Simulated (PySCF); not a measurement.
# Substituent effects on chemical shifts

Parent skeleton `[cH:1]1[cH:2][cH:3][n:4][cH:5][cH:6]1`; one hydrogen on atom 3 is replaced by X. Hydrogens on one atom are averaged.

[PySCF 2.14: GFN2-xTB geometry; GIAO PBE0/pcSseg-1 shieldings; no solvent model; one conformer; relativity neglected; one averaged value for each set of equivalent atoms]

Scale: TMS for ¹³C and ¹H; ¹⁵N against NH3 (reference shieldings calculated alike).

Parent (X = H): C1 141.4, C2 128.5, C3 156.1, N4 361.9, C5 156.1, C6 128.5, H(C1) 7.93, H(C2) 7.42, H(C5) 9.00 ppm. Effects are Δδ = δ(X) − δ(H), positive for deshielding.

**Question.** Order these by the shift of N4, most shielded first.
A. X = OSiH3
B. X = CH=NMe
C. X = CHO
D. X = CF=CF2
E. X = CHF2
F. X = N=CH2

**Answer.** A (-52.3 ppm), F (-35.2 ppm), D (-17.1 ppm), E (-9.4 ppm), B (-0.7 ppm), C (+5.0 ppm).

**Question.** Order these by the shift of C3, most shielded first.
A. X = SCH3
B. X = CF=CF2
C. X = CH=NMe
D. X = CHO
E. X = SOCH3
F. X = N=CH2

**Answer.** B (-0.9 ppm), D (+1.3 ppm), C (+4.4 ppm), F (+10.2 ppm), A (+13.2 ppm), E (+26.7 ppm).

**Question.** Order these by the shift of H(C5), most shielded first.
A. X = SCH3
B. X = CHO
C. X = OSiH3
D. X = CF=CF2
E. X = SOCH3

**Answer.** C (-0.47 ppm), A (-0.30 ppm), E (-0.14 ppm), D (-0.02 ppm), B (+0.15 ppm).

Experimental scales use liquid or dissolved standards, which lie at an offset from isolated NH3 (liquid NH3: subtract about 20 ppm). Unscaled 15N shifts of sp2 nitrogen come out 20 to 40 ppm too high even then.

Timing: 9 timed runs behind this (PBE0/pcSseg-1 NMR shielding; inputs of 11 to 17 atoms) needed 8 to 36 s of wall time each (median 26 s), on one thread (processor not recorded).
